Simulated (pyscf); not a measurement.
# Concerted two-bond exchange: H₃C–SiH(Cl)–Cl (SMILES C[SiH](Cl)Cl) + H• (SMILES [H]) → H₃C–SiH•–Cl (SMILES C[SiH]Cl) + HCl (SMILES Cl)

Gas phase, doublet surface, charge 0. Bonds broken: Si2–H8, Si2–Cl9. Bonds formed: Si2–H7, H8–Cl9. PySCF, gas phase, ωB97X-D3(BJ)/def2-SVP geometries.

Transition state (Å):

```xyz
9

C     -2.0112    -0.3073     0.1851
Si    -0.1902    -0.1242     0.5143
Cl     0.9477     0.0474    -1.1919
H     -2.3733     0.5212    -0.4408
H     -2.2083    -1.2671    -0.3172
H     -2.5625    -0.2901     1.1392
H      0.2381    -1.4651     1.0838
H      0.5953     0.3802     1.8489
Cl    -0.2916     2.0766     1.1121
```

One imaginary mode, 282i cm⁻¹; descent along it reached the two sides named.

| bond | change | reactant side (Å) | saddle | product side |
|---|---|---|---|---|
| Si2–H8 | breaks | 1.480 | 1.629 | 2.544 |
| Si2–Cl9 | breaks | 2.060 | 2.283 | 3.6 |
| Si2–H7 | forms | 3.8 | 1.518 | 1.494 |
| H8–Cl9 | forms | 2.9 | 2.051 | 1.296 |

Electronic energies relative to the separated reactants (eV):

| level | barrier | reaction energy | reverse barrier |
|---|---|---|---|
| ωB97X-D3(BJ)/def2-TZVP | 0.77 | +0.51 | 0.27 |
| PBE/def2-TZVP | 0.44 | +0.24 | 0.20 |
| r²SCAN/def2-TZVP | 0.47 | +0.29 | 0.18 |
| B3LYP-D3(BJ)/def2-TZVP | 0.54 | +0.25 | 0.29 |
| PBE0-D3(BJ)/def2-TZVP | 0.61 | +0.36 | 0.24 |
| M06-2X/def2-TZVP | 0.78 | +0.37 | 0.42 |
| ωB97M-D3(BJ)/def2-TZVP | 0.77 | +0.42 | 0.35 |
| HF/def2-TZVP | 1.56 | +0.46 | 1.10 |

With ωB97M-D3(BJ)/def2-TZVP energies and thermal terms (ideal gas, 1 atm, RRHO with modes under 100 cm⁻¹ raised to 100, one conformer, R ln 2 for chiral ones without a mode under 150 cm⁻¹), in eV:

| T (K) | ΔH‡ | ΔG‡ | ΔH | ΔG |
|---|---|---|---|---|
| 298 | 0.81 | 1.12 | +0.51 | +0.37 |
| 600 | 0.78 | 1.44 | +0.48 | +0.24 |
| 900 | 0.76 | 1.78 | +0.44 | +0.14 |
| 1200 | 0.74 | 2.12 | +0.40 | +0.04 |

This saddle turned up in a search for another step; its sides and bond changes are read from the two ends of the descent. The same reactants have a lower exit, to H₃C–Si•(Cl)–Cl + H₂ (barrier +0.21 eV at ωB97M-D3(BJ)/def2-TZVP, against +0.77 eV here). This is the saddle that the search found; another between the same sides may lie lower.
